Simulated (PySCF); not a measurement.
Structure problem from calculated spectra and properties.

Formula: C4H9FS.

* Polarisability: 73.7 au [B3LYP/def2-SVPD]
* 1H NMR: chemical shifts (computed TMS as zero) by class: 5.68 (2 H), 2.52 (2 H), 1.63 (2 H), 1.07 (3 H) ppm [GIAO PBE0/pcSseg-1]
* NMR, other nuclei: isotropic shieldings of nuclei other than C and H, by class: 397 (1 F), 448 (1 S) ppm [GIAO PBE0/pcSseg-1]
* 13C NMR: chemical shifts (computed TMS as zero) by class: 89.3 (1 C), 35.1 (1 C), 27.6 (1 C), 16.3 (1 C) ppm [GIAO PBE0/pcSseg-1]
* Rotational structure: rotational constants A, B, C: 4.805, 1.424, 1.232 GHz [GFN2-xTB]
* Triplet: lowest triplet excitation (Tamm–Dancoff): 5.19 eV [TDA B3LYP/def2-SVPD]
* UV, strongest line: among the 8 lowest singlet transitions: S2 at 6.12 eV (203 nm, f = 0.026) [TDDFT B3LYP/def2-SVPD]
* Dipole: 1.90 D [B3LYP/def2-SVPD]
* UV, first state: lowest singlet excitation: 5.58 eV (222 nm, f = 0.000) [TDDFT B3LYP/def2-SVPD]

The electronic properties come from PySCF, for the isolated species, density fitting. Levels stand in brackets. One conformer (not necessarily the lowest) at the GFN2-xTB geometry, without solvent, vibrations or thermal averaging. NMR classes are plain means over equivalent atoms (diastereotopic ones count apart unless rotation or inversion swaps them), as if these changed places fast.

**Question.** What is the compound? Reason from the data.

**Answer.** Numbering: `[CH3:1][CH2:2][CH2:3][S:4][CH2:5][F:6]`. Its formula, C4H9FS, gives 0 degrees of unsaturation, so no ring and no π bond. 4 carbons fall into 4 classes; from least to most shielded: sp3 C–F carbon [C5] (89.3 ppm), sp3 carbon bound to sulfur [C3] (35.1 ppm), chain CH2 carbon [C2] (27.6 ppm), methyl carbon [C1] (16.3 ppm). Hydrogen classes from least to most shielded: 2 H on an sp3 C–F carbon, C5 (5.68 ppm), 2 H on an sp3 carbon bound to sulfur, C3 (2.52 ppm, a mean of values up to 0.6 ppm apart in this geometry), 2 H on a chain CH2 carbon, C2 (1.63 ppm), 3 H on a methyl carbon, C1 (1.07 ppm). The other shieldings belong to: 397 ppm, alkyl fluorine [F6]; 448 ppm, sulfide sulfur [S4]. The optimised geometry has point group C1 and is an asymmetric top. Structure: `CCCSCF`. Computed isomers that give other values at the same levels: `CCS[C@H](C)F` (13C chemical shifts (computed TMS as zero) by class: 109.2 (1 C), 37.7 (1 C), 24.5 (1 C), 20.8 (1 C) ppm). The assignments are read from this structure; whether some other isomer fits the data as well wasn't checked.

Shape of the structure used: `[CH3:1][CH2:2][CH2:3][S:4][CH2:5][F:6]`: C1–C2–C3–S4 178°, C2–C3–S4–C5 80°, C3–S4–C5–F6 66°.

Wall time of the runs with 15 atoms in the input: PBE0/pcSseg-1 NMR shielding (2 runs), 15 to 19 s each; TDDFT B3LYP/def2-SVPD, 27 s. They ran on one thread of Arm Neoverse V1 (where recorded). This isn't a like-for-like benchmark. Some hosts were shared with other jobs.
